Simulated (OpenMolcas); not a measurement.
**A workflow on quartet BH2**

Aim: the energy (UHF/6-31G**), then a single-point energy (CASSCF(3,3)/6-31G**), then a single-point energy (CASPT2(3,3)/6-31G**), then a single-point energy (SC-NEVPT2(3,3)/6-31G**), then the energy (MRCI(3,3)/6-31G**) of quartet BH2. 

The results are computed with OpenMolcas 26.06.

**1. The molecule**

BH2 has 3 atoms, charge 0, and is taken as a quartet. As SMILES of the parent species, `[BH2]`. The shape is that of a GFN2-xTB optimisation. That shape belongs to the parent species and isn't relaxed for this state.

Bond lengths: B1–H2 1.159 Å, B1–H3 1.159 Å. Angles: H2–B1–H3 128.4°.

**2. The energy at UHF/6-31G(d,p) (spherical functions) (run 1)**

The input, step1.inp:

```
* BH2 Hartree-Fock

&gateway
 baslib=$CurrDir
 coord
 3
 angstrom
 B        0.262840      -0.166230       0.128640
 H        0.280020       0.985320       0.260980
 H       -0.542860      -0.819090      -0.389630
 basis=6-31Gss
 group=NoSym

&seward

&scf
 uhf
 spin=4
 scramble=0.25
 prorbitals=1 1
```

The basis set 6-31G** is read from a file made from the Basis Set Exchange's data (not shown).

Run with:

```bash
$ export MOLCAS_MEM=1860
$ pymolcas step1.inp > step1.log
```

Log:

```text
--- Start Module: gateway ---
[...]
--- Stop Module: gateway /rc=_RC_ALL_IS_WELL_ ---
--- Start Module: seward ---
[...]
      Basis functions           24
--- Stop Module: seward /rc=_RC_ALL_IS_WELL_ ---
--- Start Module: scf ---
[...]
       Convergence after  17 Iterations
[...]
::    Total SCF energy                                -25.5504841388
[...]
      Total spin, S                                     1.5018274530
[...]
      Total electronic charge=    7.000000
      Total            charge=   -0.000000
[...]
      Dipole Moment (debye):
      Origin of the operator (angstrom)=    0.2018   -0.1276    0.0988
                   X= -9.9940E-01               Y=  6.3043E-01               Z= -4.8931E-01           Total=  1.2789E+00
      Quadrupole Moment (debye*angstrom):
[...]
--- Stop Module: scf /rc=_RC_ALL_IS_WELL_ ---
[...]
```

Wall time 1.9 s (1 thread of Arm Neoverse V1, shared host); peak memory 0.37 GiB.

**3. A single-point energy at CASSCF(3,3)/6-31G(d,p) (spherical functions) (run 2)**

The input, step2.inp:

```
&gateway
baslib
$CurrDir
coord
3
angstrom
B        0.262840      -0.166230       0.128640
H        0.280020       0.985320       0.260980
H       -0.542860      -0.819090      -0.389630
basis
6-31Gss
group
NoSym
&seward
&rasscf
fileorb
$CurrDir/step1.UnaOrb
spin
4
nactel
3 0 0
inactive
2
ras2
3
orblisting
Nothing
orbappear
Compact
```

The basis set 6-31G** is read from a file made from the Basis Set Exchange's data (not shown).

Run with:

```bash
$ export MOLCAS_MEM=1860
$ pymolcas step2.inp > step2.log
```

Log:

```text
--- Start Module: gateway ---
[...]
--- Stop Module: gateway /rc=_RC_ALL_IS_WELL_ ---
--- Start Module: seward ---
[...]
      Basis functions           24
--- Stop Module: seward /rc=_RC_ALL_IS_WELL_ ---
--- Start Module: rasscf ---
[...]
      Number of active orbitals                  3
[...]
      Spin quantum number                      1.5
[...]
      Active orbitals                            3
[...]
      Number of CSFs                             1
[...]
      Number of root(s) required                 1
[...]
      Convergence after  7 iterations
[...]
      printout of CI-coefficients larger than  0.05 for root  1
      energy=     -25.547320
      conf/sym  111     Coeff  Weight
             1  uuu   1.00000 1.00000
      Natural orbitals and occupation numbers for root  1
      sym 1:   1.000000   1.000000   1.000000
      ************************************************************************************************************************
      *                                                    Final results                                                     *
[...]
::    RASSCF root number  1 Total energy:    -25.54731982
[...]
      Total electronic charge=    7.000000
      Total            charge=   -0.000000
[...]
      Dipole Moment (debye):
      Origin of the operator (angstrom)=    0.2018   -0.1276    0.0988
                   X= -1.0184E+00               Y=  6.4179E-01               Z= -4.9870E-01           Total=  1.3030E+00
      Quadrupole Moment (debye*angstrom):
[...]
--- Stop Module: rasscf /rc=_RC_ALL_IS_WELL_ ---
[...]
```

It took 1.7 s on 1 thread of Arm Neoverse V1, shared host; peak memory 0.37 GiB.

**4. A single-point energy at CASPT2(3,3)/6-31G(d,p) (spherical functions) (run 3)**

The input, step3.inp:

```
* BH2 CASPT2
>>> EXPORT MOLCAS_PRINT=2

&GATEWAY
  BasLib=$CurrDir
  Coord
  3
  angstrom
  B        0.262840      -0.166230       0.128640
  H        0.280020       0.985320       0.260980
  H       -0.542860      -0.819090      -0.389630
  Basis=6-31Gss
  Group=NoSym

&SEWARD

&RASSCF
  FileOrb=$CurrDir/step2.RasOrb
  Spin=4
  Nactel=3 0 0
  Inactive=2
  Ras2=3
  OrbListing=Nothing
  OrbAppear=Compact

&CASPT2
  Imaginary=0.1
  Frozen=1
```

The basis set 6-31G** is read from a file made from the Basis Set Exchange's data (not shown).

Run with:

```bash
$ export MOLCAS_MEM=1860
$ pymolcas step3.inp > step3.log
```

Log:

```text
--- Start Module: gateway ---
[...]
--- Stop Module: gateway /rc=_RC_ALL_IS_WELL_ ---
[...]
      Basis functions           24
[...]
--- Start Module: rasscf ---
[...]
      Number of active orbitals                  3
[...]
      Spin quantum number                      1.5
[...]
      Active orbitals                            3
[...]
      Number of CSFs                             1
[...]
      Number of root(s) required                 1
[...]
      Convergence after  4 iterations
[...]
      printout of CI-coefficients larger than  0.05 for root  1
      energy=     -25.547320
      conf/sym  111     Coeff  Weight
             1  uuu   1.00000 1.00000
      Natural orbitals and occupation numbers for root  1
      sym 1:   1.000000   1.000000   1.000000
      ************************************************************************************************************************
      *                                                    Final results                                                     *
[...]
::    RASSCF root number  1 Total energy:    -25.54731982
[...]
      Total electronic charge=    7.000000
      Total            charge=   -0.000000
[...]
      Dipole Moment (debye):
      Origin of the operator (angstrom)=    0.2018   -0.1276    0.0988
                   X= -1.0185E+00               Y=  6.4153E-01               Z= -4.9879E-01           Total=  1.3030E+00
      Quadrupole Moment (debye*angstrom):
[...]
--- Stop Module: rasscf /rc=_RC_ALL_IS_WELL_ ---
--- Start Module: caspt2 ---
[...]
 ###    WARNING: User changed nr of frozen orbitals.                         ###
 ###############################################################################
[...]
      E2 (Variational):          -0.0660848011
      Total energy:             -25.6134046201
[...]
      Reference weight:           0.97172
[...]
::    CASPT2 Root  1     Total energy:    -25.61340462
[...]
--- Stop Module: caspt2 /rc=_RC_ALL_IS_WELL_ ---
[...]
```

It took 1.8 s on 1 thread of Arm Neoverse V1, shared host; peak memory 0.37 GiB.

**5. The energy at SC-NEVPT2(3,3)/6-31G(d,p) (spherical functions) (run 4)**

The input, step4.input:

```
* BH2 NEVPT2
>>> EXPORT MOLCAS_PRINT=2

&GATEWAY
  BasLib=$CurrDir
  Coord
  3
  angstrom
  B        0.262840      -0.166230       0.128640
  H        0.280020       0.985320       0.260980
  H       -0.542860      -0.819090      -0.389630
  Basis=6-31Gss
  Group=NoSym

&SEWARD

&RASSCF
  FileOrb=$CurrDir/step2.RasOrb
  Spin=4
  Nactel=3 0 0
  Inactive=2
  Ras2=3
  OrbListing=Nothing
  OrbAppear=Compact

&CASPT2
  SC-NEVPT2
  Frozen=1
```

The basis set 6-31G** is read from a file made from the Basis Set Exchange's data (not shown).

Run with:

```bash
$ export MOLCAS_MEM=1860
$ pymolcas step4.input > step4.log
```

Log:

```text
--- Start Module: gateway ---

                                              &GATEWAY

                       available to each process: 1.9 GB of memory, 1 thread

 Basis Set     1 Label: B.6-31GSS
 Basis set is read from library:.
 basistype.tbl is not found

 Basis Set     2 Label: H.6-31GSS
 Basis set is read from library:.
 basistype.tbl is not found

++    Symmetry information:
      ---------------------

                    Character Table for C1

                             E
                    a        1  x, y, xy, Rz, z, xz, Ry, yz, Rx, I
--

++    Basis set information:
      ----------------------

      Basis set label: B.6-31GSS.........

[... 179 lines left out ...]
                                         RASSCF iterations: Energy and convergence statistics
[... 19 lines left out ...]
      printout of CI-coefficients larger than  0.05 for root  1
[... 4 lines left out ...]
      Natural orbitals and occupation numbers for root  1
[... 10 lines left out ...]
      RASSCF energy for state  1                    -25.54731982
[... 13 lines left out ...]
      Von Neumann Entropy (Root   1) =  1.50000
[... 57 lines left out ...]
      Spin density orbitals for root   1 are written to the SPDORB.1 file
[... 74 lines left out ...]
 Compute H0 matrices for state    1
[... 4 lines left out ...]
********************************************************************************
  NEVPT2 EQUATION SOLUTION
--------------------------------------------------------------------------------
 ###############################################################################
 ###    Location: AixRd                                                      ###
 ###    File: LUCIEX                                                         ###
 ###    Premature abort while reading buffer from disk                       ###
 ###    End of file reached                                                  ###
 ###############################################################################

--- Stop Module: caspt2 /rc=-6 ---

.########################.
.# Non-zero return code #.
.########################.

    Timing: Wall=1.53 User=1.14 System=0.38
```

Run time: 1.8 s. Hardware: 1 thread of Arm Neoverse V1, shared host; peak memory 0.37 GiB.

The program stopped with an error.

**6. The energy at MRCI(3,3)/6-31G(d,p) (spherical functions) (run 5)**

The input, step5.input:

```
&GATEWAY
 BasLib=$CurrDir
 Coord
 3
 angstrom
 B        0.262840      -0.166230       0.128640
 H        0.280020       0.985320       0.260980
 H       -0.542860      -0.819090      -0.389630
 Basis=6-31Gss
 Group=NoSym

&SEWARD

&RASSCF
 FileOrb=$CurrDir/step2.RasOrb
 Spin=4
 Nactel=3 0 0
 Inactive=2
 Ras2=3
 OrbListing=Nothing
 OrbAppear=Compact

&MOTRA
 LumOrb
 Frozen=1

&GUGA
 Electrons=5
 Spin=4
 Inactive=1
 Active=3
 CIAll=1

&MRCI
 SDCI
```

The basis set 6-31G** is read from a file made from the Basis Set Exchange's data (not shown).

Run with:

```bash
$ export MOLCAS_MEM=1860
$ pymolcas step5.input > step5.log
```

Log:

```text
--- Start Module: gateway ---
[...]
--- Stop Module: gateway /rc=_RC_ALL_IS_WELL_ ---
[...]
      Basis functions           24
[...]
      Number of active orbitals                  3
[...]
      Spin quantum number                      1.5
[...]
      Active orbitals                            3
[...]
      Number of CSFs                             1
[...]
      Number of root(s) required                 1
[...]
      Convergence after  4 iterations
[...]
      printout of CI-coefficients larger than  0.05 for root  1
      energy=     -25.547320
      conf/sym  111     Coeff  Weight
             1  uuu   1.00000 1.00000
      Natural orbitals and occupation numbers for root  1
      sym 1:   1.000000   1.000000   1.000000
      ************************************************************************************************************************
      *                                                    Final results                                                     *
[...]
::    RASSCF root number  1 Total energy:    -25.54731982
[...]
      Dipole Moment (debye):
      Origin of the operator (angstrom)=    0.2018   -0.1276    0.0988
                   X= -1.0185E+00               Y=  6.4153E-01               Z= -4.9879E-01           Total=  1.3030E+00
      Quadrupole Moment (debye*angstrom):
[...]
      *** WARNING: Default frozen orbitals is overwritten by user input.
      *** Default values:   1
[...]
--- Start Module: guga ---
[...]
--- Stop Module: guga /rc=_RC_ALL_IS_WELL_ ---
--- Start Module: mrci ---
[...]
       (But an ACPF correction will be computed)
       USE THE DEFAULT ACPF G-VALUE GFAC=  0.40000000000000002
[...]
                      CI ENERGY:   -25.62914300
[...]
                ACPF CORRECTION:    -0.00254681
[...]
      Total electronic charge=    7.000000
      Total            charge=    0.000000
[...]
     ACPF CORRECTION:     -0.00254681
[...]
  CI State   1     Total energy:    -25.62914300     QDav:     -0.00433462     QACPF:     -0.00254681
[...]
--- Stop Module: mrci /rc=_RC_ALL_IS_WELL_ ---
[...]
```

Wall time 1.9 s (1 thread of Arm Neoverse V1, shared host); peak memory 0.37 GiB.

**7. Summary of results**

| quantity | value |
| --- | --- |
| run 1, UHF/6-31G**: total energy | -25.55048 Eh |
| run 1, UHF/6-31G**: dipole moment | 1.28 D |
| run 1, UHF/6-31G**: HOMO energy (highest over α and β) | -8.28 eV |
| run 1, UHF/6-31G**: LUMO energy (lowest over α and β) | -3.03 eV |
| run 1, UHF/6-31G**: ⟨S²⟩ | 3.757 |
| run 2, CASSCF(3,3)/6-31G**: total energy | -25.54732 Eh |
| run 2, CASSCF(3,3)/6-31G**: dipole moment (CASSCF density) | 1.30 D |
| run 3, CASPT2(3,3)/6-31G**: total energy | -25.61340 Eh |
| run 3, CASPT2(3,3)/6-31G**: dipole moment (CASSCF density) | 1.30 D |
| run 5, MRCI(3,3)/6-31G**: total energy | -25.62914 Eh |
| run 5, MRCI(3,3)/6-31G**: dipole moment (CASSCF density) | 1.30 D |
| run 4, SC-NEVPT2(3,3)/6-31G** | no result (crashed) |

In words: Mulliken charges (run 1, UHF/6-31G**) run from -0.35 on B1 to +0.18 on H3. Mulliken charges (run 2, CASSCF(3,3)/6-31G**) run from -0.36 on B1 to +0.18 on H3; they depend strongly on the basis. Mulliken charges (run 5, MRCI(3,3)/6-31G**) of the CASSCF density run from -0.36 on B1 to +0.18 on H3; they depend strongly on the basis. 1 of the 5 runs did not end normally.
